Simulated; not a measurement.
System: C$_{4}$H$_{3}$O (charge 0, doublet). It need not be the lowest isomer of its formula. SMILES: c1co[c]c1
Geometry: optimised at B3LYP-D3(BJ)/def2-TZVP.

Computed values are from the program. Valence correlation only, unless marked. Open shells are spin-unrestricted. Spin-orbit coupling is left out. No relativistic terms. CBS marks a two-point X^-3 extrapolation of the correlation energy; Hartree-Fock from the larger set. The bracket is a focal-point correction in the basis named.

| Quantity | Value |
|---|---|
| atomisation energy De | 863.2 kcal/mol at RI-MP2/CBS(cc-pVTZ,cc-pVQZ)+[CCSD(T)-MP2]/cc-pVTZ |
| total energy | -229.0452 Eh at RI-MP2/CBS(cc-pVTZ,cc-pVQZ)+[CCSD(T)-MP2]/cc-pVTZ |
| dipole moment | 1.39 D at wB97M-V/def2-TZVPD |
| T1 diagnostic | 0.040 at CCSD/cc-pVTZ |

The UHF reference is spin-contaminated (<S^2> 0.32 over the pure value in the largest basis).
